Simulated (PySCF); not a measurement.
# Static response to an electric field

C₃H₅N₃.
Geometry (GFN2-xTB, Å), atoms numbered from 1 in this order:
```
atom  x, y, z in Å
C1    -1.426    0.096   -0.428
C2    -0.008    0.047   -0.005
C3     0.922    1.023    0.286
N4     2.080    0.422    0.624
N5     1.935   -0.842    0.565
N6     0.684   -1.105    0.188
H7    -1.748    1.130   -0.510
H8    -1.556   -0.390   -1.394
H9    -2.061   -0.412    0.299
H10    0.824    2.088    0.270
H11    0.359   -2.053    0.080
```

Level: wB97X-D/def2-SVPD (PySCF), static field, nuclei fixed, core orbitals frozen in the response. The polarisability tensor in these axes (au):

```
x   63.77  0.47  7.76
y    0.47 57.74  0.39
z    7.76  0.39 40.15
```

Task: Give the principal values, the mean and the anisotropy Δα = √{½[(α1 − α2)² + (α2 − α3)² + (α1 − α3)²]}.

Result: Principal values 37.83, 57.70 and 66.13 au; mean 53.89 au = 7.99 Å³ = 8.88 × 10⁻⁴⁰ C²·m²/J; Δα = 25.17 au (47 % of the mean).

Task: What is the dipole moment, and where does it point?

Result: (-4.79, -0.88, -1.44) D, 5.08 D in size, pointing from the negative to the positive side. Measured along this direction, the outermost atoms are N4 at the negative end and H8 and H9 at the positive end.

Task: Directions of the eigenvectors, and the extent of the frame along each?

Result: Largest value along (0.96, 0.07, 0.29), where the nuclei span 4.11 Å; middle along (-0.07, 1.00, -0.01), 4.10 Å; least along (-0.29, -0.01, 0.96), 1.77 Å. 

Task: Rayleigh depolarisation ratio (linearly polarised light, static tensor)?

Result: ρ = 3Δα²/(45ᾱ² + 4Δα²) = 1900.4/(130666 + 2533.8) = 0.0143.

Task: Molar refractivity from α?

Result: Lorentz–Lorenz: R = (4π/3)N_A α = 2.5225 cm³/(mol·Å³) × 7.99 Å³ = 20.1 cm³/mol, in the limit of long wavelengths.

Geometry: GFN2-xTB; no solvent, vibrations or thermal averaging.

These values come from a run that also computed excited states. Time: 17 s of wall time; peak memory 0.70 GiB. Hardware: one thread, Arm Neoverse V1 (aarch64), no GPU, on a shared host.
